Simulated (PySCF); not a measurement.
# C3H5FS: NMR shifts, electronic excitations and K edges in gas and solvents

Aim: compute the NMR shifts, electronic excitations and K edges of C3H5FS (`C=CSCF`), and see what a dielectric continuum does where one was used.

Computed with PySCF 2.14.0, with density-fitted response routines of our own, on a single molecule, in the gas phase or a continuum. Atoms are numbered from 0 throughout.

## 1. The starting structure

10 atoms, charge 0, multiplicity 1; geometry from: GFN2-xTB. The atoms were then displaced at random by about 0.01 Å, so the start is not that level's minimum.

Bonds of the start (Å): C0–C1 1.32, C1–S2 1.77, S2–C3 1.80, C3–F4 1.36, C0–H5 1.11, C0–H6 1.07, C1–H7 1.09, C3–H8 1.07, C3–H9 1.12.

## 2. Optimising the geometry at PBE0-D3(BJ)/def2-SVP

The job: settings as JSON, then the geometry in Å.

```
{"job": {"xc": "PBE0", "basis": "def2-SVP", "d3": "d3bj", "grid": 1, "shake": 0.01, "kind": "geom"}, "charge": 0, "multiplicity": 1}
C      1.442590     0.044460     0.378230
C      0.982770    -0.853260    -0.471760
S     -0.672600    -1.080060    -1.064050
C     -1.474980     0.416500    -0.481300
F     -1.747490     0.394230     0.851890
H      0.781520     0.811320     0.829060
H      2.470970     0.101690     0.651520
H      1.650040    -1.594610    -0.901540
H     -0.906440     1.301850    -0.686950
H     -2.475950     0.436940    -0.978990
```

The run is started by

```sh
> OMP_NUM_THREADS=1 python probes_run.py task.json out
```

This one command runs all jobs of the session in turn.

What it wrote:

```text
step   0  E = -614.65995794  max force = 0.031623
step   1  E = -614.66248741  max force = 0.009446
step   2  E = -614.66324118  max force = 0.006369
step   3  E = -614.66301376  max force = 0.009798
step   4  E = -614.66349436  max force = 0.002936
step   5  E = -614.66355700  max force = 0.002526
step   6  E = -614.66358486  max force = 0.000380
step   7  E = -614.66359067  max force = 0.000144
optimisation converged
```

Wall time 61 s (1 thread of Intel Xeon at 2.50GHz, shared host); peak memory 0.41 GiB.

Step by step: (the energy doesn't fall at every step)

```csv
step,energy from step 0 (eV),largest force component (eV/Å)
0,0.0000,1.6261
1,-0.0688,0.4857
2,-0.0893,0.3275
3,-0.0832,0.5038
4,-0.0962,0.1510
5,-0.0979,0.1299
6,-0.0987,0.0195
7,-0.0989,0.0074
```

Close pairs (by a distance rule), those that changed most:

```csv
bond,before (Å),after (Å),change (Å)
C3–H8,1.072,1.103,+0.030
C0–H6,1.066,1.092,+0.027
C1–S2,1.773,1.755,-0.018
C0–C1,1.319,1.336,+0.017
C3–H9,1.118,1.102,-0.016
C0–H5,1.108,1.092,-0.016
C1–H7,1.086,1.096,+0.010
C3–F4,1.361,1.365,+0.004
```

The end geometry stands in the next job.

```csv
at the end point,value
point group (found at 0.08 Å tolerance),C1
"rotational constants (GHz, main isotopes)","5.516, 3.433, 2.287"
dipole moment (D),1.47
```

## 3. Nuclear shieldings: PBE0/pcSseg-1 in chloroform

The job: settings as JSON, then the geometry in Å.

```
{"job": {"kind": "nmr", "xc": "PBE0", "basis": "pcSseg-1", "solvent": "chloroform", "pop": true}, "charge": 0, "multiplicity": 1}
C      1.342485     0.164801     0.244342
C      1.004544    -0.710230    -0.707259
S     -0.605189    -1.220099    -1.184386
C     -1.628425     0.048146    -0.435448
F     -1.748276    -0.068611     0.919003
H      0.604618     0.642675     0.892503
H      2.394603     0.409535     0.406735
H      1.772664    -1.212237    -1.305821
H     -1.200578     1.036728    -0.670677
H     -2.622098    -0.055390    -0.899905
```

With the program's defaults for keys left out, this is: GIAO PBE0/pcSseg-1 NMR shielding, non-relativistic, IEF-PCM chloroform.

What it wrote:

```text
coarse grid: 9072 points
cycle   1  E = -614.8279975670  dE =  4.843e-01  |g| = 4.794e-01  |ddm| = 2.829e+00
cycle   2  E = -614.7968635289  dE =  3.113e-02  |g| = 6.587e-01  |ddm| = 6.532e-01
cycle   3  E = -614.8704263729  dE = -7.356e-02  |g| = 4.654e-02  |ddm| = 3.840e-01
cycle   4  E = -614.8708194808  dE = -3.931e-04  |g| = 2.032e-02  |ddm| = 5.683e-02
cycle   5  E = -614.8709083948  dE = -8.891e-05  |g| = 7.058e-03  |ddm| = 2.140e-02
cycle   6  E = -614.8709201671  dE = -1.177e-05  |g| = 2.264e-03  |ddm| = 6.851e-03
cycle   7  E = -614.8709212712  dE = -1.104e-06  |g| = 5.495e-04  |ddm| = 1.777e-03
final grid: 83840 points
cycle   8  E = -614.9104560280  dE = -2.502e-05  |g| = 8.251e-03  |ddm| = 2.177e-02
cycle   9  E = -614.9104468089  dE =  9.219e-06  |g| = 1.041e-02  |ddm| = 1.500e-02
cycle  10  E = -614.9104723986  dE = -2.559e-05  |g| = 5.602e-04  |ddm| = 8.618e-03
cycle  11  E = -614.9104724460  dE = -4.743e-08  |g| = 2.861e-04  |ddm| = 5.506e-04
cycle  12  E = -614.9104724638  dE = -1.781e-08  |g| = 5.432e-05  |ddm| = 2.242e-04
cycle  13  E = -614.9104724644  dE = -5.731e-10  |g| = 2.415e-05  |ddm| = 5.132e-05
converged SCF energy = -614.9104724644

GIAO shielding tensors (ppm)
atom      isotropic    diamagn.    paramagn.     s11        s22        s33       span
  0 C       65.880     255.903    -190.022    -43.991     72.866    168.766    212.757
  1 C       42.047     258.282    -216.235    -71.122     50.172    147.090    218.212
  2 S      415.548    1055.729    -640.181    240.623    435.912    570.108    329.485
  3 C       95.585     244.611    -149.026     48.413     90.069    148.274     99.860
  4 F      393.927     475.518     -81.591    338.073    378.705    465.003    126.930
  5 H       25.620      31.650      -6.030     22.826     23.924     30.109      7.283
  6 H       25.555      28.879      -3.325     22.785     24.406     29.473      6.689
  7 H       24.672      29.093      -4.421     21.881     25.155     26.980      5.099
  8 H       25.485      29.143      -3.657     20.512     26.182     29.761      9.249
  9 H       25.523      26.807      -1.284     19.821     26.027     30.722     10.901
```

Run time: 22 s. Hardware: 1 thread of Intel Xeon at 2.50GHz, shared host; peak memory 0.6 GiB.

Shifts follow as δ = σ(reference) − σ, with reference shieldings (ppm) from runs at the same level and on the same kind of geometry: 1H TMS 31.25, 13C TMS 185.2, 19F CFCl3 179.6, 33S CS2 495. The references are single molecules in the same continuum, so shifts against H2O, NH3, PH3, H3PO4 or CFCl3 are not on the usual liquid scales and can be off by tens of ppm. Atoms listed in one row are averaged.

```csv
atoms,environment,σ (ppm),δ (ppm)
C1,alkene CH,42.0,143.1
C0,terminal =CH2 carbon,65.9,119.3
C3,sp3 CH2 bonded to F and S,95.6,89.6
H7,hydrogen on an alkene CH,24.67,6.57
"H8, H9",hydrogen on an sp3 CH2 bonded to F and S,25.50,5.74
H6,hydrogen on a terminal =CH2 carbon,25.55,5.69
H5,hydrogen on a terminal =CH2 carbon,25.62,5.63
S2,sulfide sulfur,416,80
F4,fluorine on an sp3 carbon,393.9,-214.3
```

Charges from the same density, by scheme (e):

```csv
atoms,Mulliken,IAO,Hirshfeld,ESP fit
C0,-0.19,-0.34,-0.12,-0.41
C1,-0.34,-0.27,-0.07,-0.15
S2,0.05,0.16,0.01,-0.14
C3,0.02,-0.07,0.02,-0.05
F4,-0.32,-0.32,-0.12,-0.19
```

Mayer bond orders: C0–C1 1.91, C1–S2 1.04, S2–C3 1.04, C3–F4 0.88.

## 4. NMR shieldings: PBE0/pcSseg-1 in dichloromethane

Settings changed since step 3:

```diff
@@ -1,2 +1,2 @@
-{"job": {"kind": "nmr", "xc": "PBE0", "basis": "pcSseg-1", "solvent": "chloroform", "pop": true}, "charge": 0, "multiplicity": 1}
+{"job": {"kind": "nmr", "xc": "PBE0", "basis": "pcSseg-1", "solvent": "dichloromethane", "pop": false}, "charge": 0, "multiplicity": 1}
 C      1.342485     0.164801     0.244342
```

Method: GIAO PBE0/pcSseg-1 NMR shielding, non-relativistic, IEF-PCM dichloromethane.

What it wrote:

```text
coarse grid: 9072 points
cycle   1  E = -614.8293499146  dE =  4.830e-01  |g| = 4.779e-01  |ddm| = 2.829e+00
cycle   2  E = -614.7992550359  dE =  3.009e-02  |g| = 6.531e-01  |ddm| = 6.445e-01
cycle   3  E = -614.8714343738  dE = -7.218e-02  |g| = 4.561e-02  |ddm| = 3.768e-01
cycle   4  E = -614.8718090042  dE = -3.746e-04  |g| = 1.975e-02  |ddm| = 5.450e-02
cycle   5  E = -614.8718931548  dE = -8.415e-05  |g| = 6.583e-03  |ddm| = 2.048e-02
cycle   6  E = -614.8719033972  dE = -1.024e-05  |g| = 2.195e-03  |ddm| = 6.544e-03
cycle   7  E = -614.8719044316  dE = -1.034e-06  |g| = 5.396e-04  |ddm| = 1.690e-03
final grid: 83840 points
cycle   8  E = -614.9114344012  dE = -2.509e-05  |g| = 8.235e-03  |ddm| = 2.176e-02
cycle   9  E = -614.9114255717  dE =  8.830e-06  |g| = 1.034e-02  |ddm| = 1.485e-02
cycle  10  E = -614.9114507160  dE = -2.514e-05  |g| = 5.543e-04  |ddm| = 8.418e-03
cycle  11  E = -614.9114507613  dE = -4.528e-08  |g| = 2.784e-04  |ddm| = 5.205e-04
cycle  12  E = -614.9114507776  dE = -1.636e-08  |g| = 5.141e-05  |ddm| = 2.155e-04
cycle  13  E = -614.9114507781  dE = -5.033e-10  |g| = 2.402e-05  |ddm| = 4.960e-05
converged SCF energy = -614.9114507781

GIAO shielding tensors (ppm)
atom      isotropic    diamagn.    paramagn.     s11        s22        s33       span
  0 C       65.702     255.949    -190.247    -44.262     72.521    168.846    213.108
  1 C       42.025     258.326    -216.300    -71.093     49.907    147.263    218.356
  2 S      416.995    1055.767    -638.772    242.671    436.185    572.128    329.457
  3 C       95.484     244.622    -149.138     48.388     89.753    148.311     99.923
  4 F      395.038     475.591     -80.552    339.027    379.678    466.409    127.382
  5 H       25.603      31.637      -6.035     22.825     23.897     30.086      7.261
  6 H       25.518      28.853      -3.334     22.753     24.368     29.434      6.681
  7 H       24.639      29.059      -4.420     21.830     25.134     26.952      5.122
  8 H       25.444      29.071      -3.627     20.484     26.131     29.717      9.233
  9 H       25.475      26.735      -1.260     19.777     25.962     30.686     10.909
```

Wall time 16 s (1 thread of Intel Xeon at 2.50GHz, shared host); peak memory 0.58 GiB.

In short: δ C1 143.3, C0 119.6, C3 89.8, S2 78, H7 6.60, H8 5.78 ppm (means over like atoms).

## 5. Ultraviolet spectrum: CAM-B3LYP/def2-SVPD

Settings changed since step 4:

```diff
@@ -1,2 +1,2 @@
-{"job": {"kind": "nmr", "xc": "PBE0", "basis": "pcSseg-1", "solvent": "dichloromethane", "pop": false}, "charge": 0, "multiplicity": 1}
+{"job": {"kind": "uv", "xc": "CAM-B3LYP", "basis": "def2-SVPD", "dynamic": true, "nstates": 6, "ntriplets": 0}, "charge": 0, "multiplicity": 1}
 C      1.342485     0.164801     0.244342
```

With the program's defaults for keys left out, this is: TDDFT CAM-B3LYP/def2-SVPD, vertical, gas phase, core orbitals frozen in the response.

What it wrote:

```text
coarse grid: 9072 points
cycle   1  E = -614.8457363119  dE =  5.236e-01  |g| = 4.943e-01  |ddm| = 4.158e+00
cycle   2  E = -614.8343956121  dE =  1.134e-02  |g| = 6.100e-01  |ddm| = 1.092e+00
cycle   3  E = -614.8979957153  dE = -6.360e-02  |g| = 4.700e-02  |ddm| = 4.845e-01
cycle   4  E = -614.8983859595  dE = -3.902e-04  |g| = 2.273e-02  |ddm| = 7.938e-02
cycle   5  E = -614.8985073825  dE = -1.214e-04  |g| = 5.403e-03  |ddm| = 3.887e-02
cycle   6  E = -614.8985159282  dE = -8.546e-06  |g| = 9.279e-04  |ddm| = 1.142e-02
final grid: 83840 points
cycle   7  E = -614.9711595341  dE = -2.053e-05  |g| = 3.158e-03  |ddm| = 4.302e-02
cycle   8  E = -614.9711592868  dE =  2.473e-07  |g| = 3.635e-03  |ddm| = 7.367e-03
cycle   9  E = -614.9711616113  dE = -2.324e-06  |g| = 2.787e-04  |ddm| = 3.078e-03
cycle  10  E = -614.9711616251  dE = -1.387e-08  |g| = 1.445e-04  |ddm| = 4.929e-04
cycle  11  E = -614.9711616304  dE = -5.301e-09  |g| = 3.060e-05  |ddm| = 2.478e-04
cycle  12  E = -614.9711616308  dE = -3.415e-10  |g| = 5.799e-06  |ddm| = 8.610e-05
converged SCF energy = -614.9711616308

Static polarisability (au): isotropic 59.854, principal 45.004 61.069 73.490

Singlet excitations
state   eV       nm        f      main configurations
  1   5.7039    217.4   0.07055   H->L 0.61, H->L+1 0.20
  2   6.0108    206.3   0.14618   H->L+1 0.47, H->L 0.34
  3   6.4546    192.1   0.00719   H->L+2 0.81, H->L+1 0.14
  4   6.8806    180.2   0.03746   H->L+3 0.85
  5   7.3411    168.9   0.02675   H->L+5 0.48, H->L+6 0.17, H->L+1 0.12
  6   7.4865    165.6   0.01552   H->L+4 0.77, H->L+5 0.10
```

Run time: 35 s. Hardware: 1 thread of Intel Xeon at 2.50GHz, shared host; peak memory 0.7 GiB.

Frontier orbitals and where they lie:

```csv
orbital,eV,atoms
HOMO−3,-11.36,"C1 17 %, F4 17 %, S2 16 %"
HOMO−2,-10.81,"S2 37 %, C1 18 %, C3 12 %"
HOMO−1,-10.64,"S2 41 %, C1 21 %, C0 13 %"
HOMO,-8.03,"S2 45 %, C0 23 %, C1 19 %"
LUMO,0.79,"C1 29 %, C0 28 %, S2 18 %"
LUMO+1,1.20,"S2 48 %, H9 10 %, C3 10 %"
LUMO+2,1.40,"S2 59 %, H7 12 %, C1 10 %"
```

With each of the 6 states as a Gaussian band of 0.4 eV half-width at 1/e, the curve within the window shown has maxima at 209 nm (ε 7,800), 173 nm (ε 2,200) L/(mol cm). Beyond the last state computed it falls off for lack of states. The curve at chosen wavelengths:

nm, ε (L/mol/cm) and a bar:
```
      159        681 #
      162       1194 ###
      166       1807 ######
      169       2058 #######
      172       2145 #######
      176       2130 #######
      179       2051 #######
      182       1928 ######
      186       1846 ######
      189       2052 #######
      192       2638 #########
      196       4019 ###############
      199       5305 ####################
      202       6520 #########################
      205       7406 ############################
      209       7813 ##############################
      212       7518 #############################
      215       6817 ##########################
      219       5509 #####################
      222       4441 ################
      225       3425 ############
      229       2272 ########
      232       1594 #####
      235       1078 ###
      239        604 #
      242        376
```

Further results of this job:

```csv
property,computed
dipole moment (D),1.50
polarisability (Å³),8.87
HOMO–LUMO gap (eV),8.82
−ε(HOMO) (eV),8.03
C6 with itself (au),1402
```

[end of part 1 of 2]
